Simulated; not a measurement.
Two isomers of C3H2S: A = `C=C=C=S`, B = `C#CC=S`.

Isolated molecules relaxed with PBE0-D4/def2-TZVP; ΔE leaves out vibrations. CBS: MP2 limit from def2 TZ/QZ plus the TZ coupled-cluster correction, frozen cores. Functionals use def2-TZVPP. B3LYP here is the variant with VWN-RPA as its local correlation; programs differ in this.

A:

```xyz
6

C     0.7216   -0.8912    0.0773
C    -0.1032    0.1269   -0.0111
C    -0.8988    1.1101   -0.0963
S    -1.8808    2.3230   -0.2016
H     1.7874   -0.7503    0.2467
H     0.3737   -1.9184   -0.0150
```

B:

```xyz
6

C     0.7760   -0.9700    0.9461
C     0.1986   -0.2235    0.1972
C    -0.4504    0.6462   -0.6997
S    -1.8912    1.3332   -0.4388
H     1.2720   -1.6285    1.6204
H     0.0950    0.8427   -1.6251
```

Task: Which isomer does CCSD(T)/CBS put lower? Give the gap. (Best estimate.)

Result: the program gave: A, by 8.8 kJ/mol.

Task: Give E(B) − E(A) in kJ/mol with HF/def2-TZVPP, CCSD/def2-TZVPP, MP2/def2-TZVPP, PBE-D4, r2SCAN-D4, B3LYP, PBE0-D4. (Estimate.)

Result: The calculation gave: HF/def2-TZVPP -0.2, CCSD/def2-TZVPP 4.6, MP2/def2-TZVPP 4.5, PBE-D4 40.3, r2SCAN-D4 39.3, B3LYP 31.2, PBE0-D4 30.0. None reverses the order clearly.

Task: Does the order hold for the free energy at 298.15 K (harmonic terms from PBE0-D4)? (Estimate.)

Result: the program gave: Yes: G(B) − G(A) = +7.1 kJ/mol.

Largest T1 diagnostic: 0.019.

From r2SCAN to r2SCAN0 (25 % exact exchange), in def2-TZVPP and without D4, E(B) − E(A) moves by −9.8 kJ/mol. Leaving LDA and LC-ωPBE aside and taking each functional with its dispersion term where it has one, the values, not all of them listed here, spread over 27.7 kJ/mol, from ωB97X-V to PBE-D4.

Wall times of runs on species here (6 atoms): LC-wPBE/def2-TZVPP single point (2 runs), 1.4 to 1.9 s each; PBE0-D4/def2-TZVPP single point (2 runs), 1.6 to 1.9 s each; r2SCAN-D4/def2-TZVPP single point (2 runs), 2.6 to 4.5 s each; wB97X-V/def2-TZVPP single point (2 runs), 4.4 to 5.5 s each; CCSD(T)/def2-TZVPP single point (2 runs), 18 to 24 s each; PBE0-D4/def2-TZVP vibrational analysis (2 runs), 45 to 55 s each. They ran on 2 threads of Arm Neoverse V1 or Arm Neoverse V2. The hosts were shared with other jobs. The program was a development build.
